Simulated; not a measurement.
**1T (CdI2-type) TaS2 (undistorted form, which takes a superstructure on cooling)**

These are r²SCAN (plane waves, PAW) values and carry that method's errors.

Numerical settings: plane-wave cutoff 500 eV, 18×18×8 k mesh (along the axes of the cell as run), Fermi–Dirac smearing 0.05 eV, scalar-relativistic PAW data made under PBE.

Cell: relaxed at this level.

| Item | Value |
|---|---|
| volume per atom | 20.47 Å³/atom |
| lattice constant a | 3.382 Å |
| lattice parameter c | 6.199 Å |
| band gap | zero (no gap) |

Note: the cell comes from a level without a dispersion term, which matters for the spacing of layers, chains or molecules; the volume lies 8 % above that of the published cell; the cell has widely spaced layers and the level no dispersion term, so their spacing and the moduli can rest on weak binding.

Spin–orbit coupling is not included.

The computed numbers hold no vibrational or temperature effects.

The result took roughly 5 core-minutes.

The program is a quantum-chemistry and plane-wave code.
